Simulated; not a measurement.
The program was given this input:
Input:
```yaml
crystal:
  periodic: [false, false, false]
  atoms:
    - {symbol: Si, position_ang: [-0.00000000, -0.00000000, -0.57598092]}
    - {symbol: O, position_ang: [0.00000000, 0.00000000, 1.00796661]}
basis:
  gaussian:
    orbitals: 6-31G*
hamiltonian:
  xc: b3lyp
total_charge: -1
magnetization: {spin_polarized: true, initial_magnetization: 3}
```

Problem. What does this run give for the <S^2>, total energy, number of basis functions?

Solution. 
```
Item                             Result
-------------------------  ------------
<S^2>                             3.756
total energy               -364.5725 Eh
number of basis functions            34
```

The three unpaired electrons set here make a quartet, an excited state of SiO⁻, whose ground state is a doublet. A gas-phase anion may not be bound at this level; its values then depend on the basis.
